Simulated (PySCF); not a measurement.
Isomers of C3H5NO, mass 71.037 u with the commonest isotopes. Level of theory: PBE0/pcSseg-1 in PySCF (dipole) on a GFN2-xTB geometry, gas phase. One conformer each, none proved a minimum here; rigid rotors.

Question: Order these by rotational constant A, largest first.
A. `[CH3:1][O:2][CH2:3][C:4]#[N:5]` with C1–O2–C3–C4 -66°
B. `[CH2:1]=[CH:2][C:3]([NH2:4])=[O:5]` with C1–C2–C3–N4 180°, C2–C3–N4–H -1° and 180°
C. `C1=NCCO1` (2-oxazoline)
D. `[CH3:1]/[CH:2]=[N:3]\[CH:4]=[O:5]` with C2–N3–C4–O5 -85°
E. `[CH3:1][CH2:2][N:3]=[C:4]=[O:5]` with C1–C2–N3–C4 -27° (ethylisocyanate)

Answer: E (16518 MHz), D (13519 MHz), A (12129 MHz), B (10835 MHz), C (8648 MHz).

Question: Order these by rotational constant C, largest first.
A. `[CH3:1]/[CH:2]=[N:3]\[CH:4]=[O:5]` with C2–N3–C4–O5 -85°
B. `[CH2:1]=[CH:2][C:3]([NH2:4])=[O:5]` with C1–C2–C3–N4 180°, C2–C3–N4–H -1° and 180°
C. `[CH3:1][CH2:2][N:3]=[C:4]=[O:5]` with C1–C2–N3–C4 -27° (ethylisocyanate)
D. 2-oxazoline (`C1=NCCO1`)
E. `[CH3:1][O:2][CH2:3][C:4]#[N:5]` with C1–O2–C3–C4 -66°

Answer: D (4465 MHz), B (3060 MHz), E (2895 MHz), A (2833 MHz), C (2510 MHz).

Question: Order these by dipole moment, largest first.
A. 2-oxazoline, `C1=NCCO1`
B. `[CH3:1][O:2][CH2:3][C:4]#[N:5]` with C1–O2–C3–C4 -66°
C. `[CH3:1]/[CH:2]=[N:3]\[CH:4]=[O:5]` with C2–N3–C4–O5 -85°
D. `[CH2:1]=[CH:2][C:3]([NH2:4])=[O:5]` with C1–C2–C3–N4 180°, C2–C3–N4–H -1° and 180°
E. `[CH3:1][CH2:2][N:3]=[C:4]=[O:5]` with C1–C2–N3–C4 -27° (ethylisocyanate)

Answer: C (4.41 D), D (3.66 D), E (3.29 D), B (3.12 D), A (1.76 D).

| SMILES | point group | Ia (u·Å²) | Ib (u·Å²) | Ic (u·Å²) | κ | μa (D) | μb (D) | μc (D) |
| --- | --- | --- | --- | --- | --- | --- | --- | --- |
| C/C=N\C=O | C1 | 37.38 | 156.30 | 178.40 | -0.93 | 4.19 | 0.32 | 1.33 |
| C1=NCCO1 | Cs | 58.44 | 61.11 | 113.19 | 0.82 | 1.02 | 1.43 | 0.00 |
| C=CC(N)=O | Cs | 46.64 | 118.51 | 165.15 | -0.69 | 0.24 | 3.65 | 0.02 |
| CCN=C=O | near Cs | 30.60 | 177.57 | 201.36 | -0.95 | 3.28 | 0.03 | 0.28 |
| C[C@H](O)C#N | C1 | 59.06 | 122.14 | 165.43 | -0.61 | 3.01 | 1.28 | 0.30 |
| COCC#N | C1 | 41.67 | 146.97 | 174.54 | -0.88 | 2.50 | 1.12 | 1.49 |

Run times: 6 timed runs behind this (PBE0/pcSseg-1 NMR shielding; inputs of 10 atoms) took 5.9 to 45 s of wall time each (median 12 s), on one thread of Intel Xeon at 2.5 GHz (where recorded). Some hosts were shared, so the times are rough.
